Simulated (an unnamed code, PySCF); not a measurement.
System: hydrogen chloride, HCl (charge 0, singlet). SMILES: Cl
Geometry from a B3LYP-D3(BJ)/def2-TZVP (unnamed code) optimisation:
```xyz
2

Cl     0.0000     0.0000    -0.0712
H      0.0000     0.0000     1.2108
```

PBE beside other levels, property by property. Valence correlation only, unless marked. UHF or UKS for open shells. No spin-orbit coupling. No relativistic terms. CBS(X,Y): correlation extrapolated as X^-3; Hartree-Fock from the larger set (for Q and 5 zeta extrapolated as (X+1)exp(-9√X)). Rows marked 298 K are enthalpies with B3LYP-D3(BJ) harmonic zero-point and thermal terms from PySCF. Enthalpies of formation rest on the atoms' values in the G2/97 table (older ones for B and Si), with no core term in the frozen-core levels. Vertical energies are electronic, to the SCF solution reached for that spin. Anions need diffuse functions, of which def2-TZVPD holds fewer than the aug- sets. The coupled-cluster column (unnamed code) is a level with limits of its own: (a) CCSD(T)/CBS(aug-cc-pV(T+d)Z,aug-cc-pV(Q+d)Z); (b) CCSD(T)/CBS(cc-pV(Q+d)Z,cc-pV(5+d)Z).

```tsv
property	PBE/def2-TZVPD (unnamed code)	PBE0/def2-TZVPD (unnamed code)	CAM-B3LYP/def2-TZVPD (unnamed code)	wB97M-V/def2-TZVPD (unnamed code)	coupled cluster	measured
Cl-H bond dissociation enthalpy, 298 K, to Cl atom + H atom (kcal/mol)	103.0	101.4	101.5	103.7	104.1 (b)	-
vertical ionisation energy to the doublet (eV)	12.72	12.70	12.77	12.74	12.84 (a)	-
deprotonation enthalpy (Cl-H bond), 298 K, to [Cl-] + H+ (kcal/mol)	332.1	333.4	330.4	329.8	332.9 (a)	-
enthalpy of formation at 298 K by atomisation (kcal/mol)	-21.9	-20.3	-20.4	-22.6	-23.1 (b)	-22.0
```

Measured values: Active Thermochemical Tables 1.112 (ions: stationary electron), as tabulated in the package chemicals; they hold spin-orbit effects, which all levels lack, and core correlation, which the frozen-core levels lack.

As the rows show:
- Cl-H bond dissociation enthalpy, 298 K, to Cl atom + H atom: PBE lies 1.1 kcal/mol below coupled cluster.
- vertical ionisation energy to the doublet: PBE lies 0.12 eV below coupled cluster.
- deprotonation enthalpy (Cl-H bond), 298 K, to [Cl-] + H+: PBE lies 0.8 kcal/mol below coupled cluster.
- enthalpy of formation at 298 K by atomisation: PBE agrees within rounding with the measured value.
